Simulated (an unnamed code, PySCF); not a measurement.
Highest harmonic wavenumber: BP86/def2-SVP against CCSD(T) for 7 species with C–H bonds (cm⁻¹; each level at its own relaxed geometries; PySCF for BP86/def2-SVP; the unnamed code for the rest; where no basis is named, def2-TZVP; correlated levels with the program's default frozen cores; DFT functionals carry a dispersion term only where D3 is named; B3LYP without a tag has the VWN-RPA local term).

| species | quantity | BP86/def2-SVP | B3LYP/6-31G* | CCSD(T) | BP86/def2-SVP − CCSD(T) |
|---|---|---|---|---|---|
| C2H2, singlet | highest mode | 3438 | 3542 | 3496 | -57 |
| [CH3]+, singlet | highest mode | 3159 | 3266 | 3236 | -77 |
| formaldehyde, singlet | highest mode | 2809 | 2967 | 2993 | -184 |
| CH3F, singlet | highest mode | 3015 | 3112 | 3131 | -116 |
| CH2S, singlet | highest mode | 3047 | 3174 | 3162 | -116 |
| [CHO]+, singlet | highest mode | 3146 | 3259 | 3213 | -67 |
| methane, singlet | highest mode | 3095 | 3163 | 3150 | -55 |

Over these rows BP86/def2-SVP lies above CCSD(T) in 0 and below it in 7. Mean signed difference -96.0 cm⁻¹ (median -77.0), mean absolute 96.0 cm⁻¹. Range: -184 (formaldehyde, singlet) to -55 (methane, singlet); nearest: methane, singlet. Mean absolute difference of the other levels: B3LYP/6-31G* 27.3. Closest to frozen-core CCSD(T)/def2-TZVP on these rows: B3LYP/6-31G* (levels within 20 % of the best count alike).

Modes are matched by rank, not by symmetry. CCSD(T) is a level with limits of its own, so these are differences from it and not errors. How the rows were picked: each rests on the lowest structure that CCSD(T) found for a species, here main-group singlets alone with hydrogen on one element at most, and only if it has the bonds drawn (isomer and cluster sets apart). 9 such values of this class stand on points that pass the checks (modes over 15 cm⁻¹, clear bonding, no singlet with degenerate open orbitals and, where defined, T1 under 0.022 for singlets or 0.03 for open shells and <S²> within 0.1 of the pure value); d metals and atoms beyond krypton are not taken. For 7 of them BP86/def2-SVP reaches like points (same bonds, angles within 12°, torsions within 30°, angle sums at three-coordinate atoms within 8°) that pass too; the other 2 are left out, so the spread may be understated. All of them are shown. Differences are taken before rounding.

CH2S, singlet: The log notes that the restricted HF determinant, a minimum among restricted ones, is lowered by spin polarisation, as is common in HF with low-lying triplets, stretched bonds or diradicals.
